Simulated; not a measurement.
in.yaml

```yaml
crystal:
  periodic: [false, false, false]
  atoms:
    - {symbol: Br, position_ang: [-0.916942, 0.015876, 0.000000]}
    - {symbol: H, position_ang: [0.626058, 0.015876, 0.000000]}
    - {symbol: Si, position_ang: [2.372058, 0.015876, 0.000000]}
    - {symbol: H, position_ang: [2.984238, -0.858408, 1.090012]}
    - {symbol: H, position_ang: [2.984238, -0.858408, -1.090012]}
basis:
  gaussian: {orbitals: def2-mTZVP, point_charges: [{charge: 1.00, position_ang: [6.687, 0.500, -0.047]}]}
magnetization: {spin_polarized: false}
correlation: {method: mp2, frozen_orbitals: {Br: 20}}
output: {forces: true}
```

```sh
$ dft run in.yaml --threads 1 --pin off --events-out ev --progress --plain --max-ram 2393MiB
```

How does this run end?

Refused. The input was made wrong on purpose (wrong frozen-orbital counts), so the run isn't a sound calculation of what was asked.
```
Error: "frozen_orbitals" has no count for H
```

The MP2/def2-mTZVP run behind this (5 atoms in its input) lasted 0.06 s of wall time on one thread of Arm Neoverse V2. The host was shared, so the time is rough. The program was a development build.
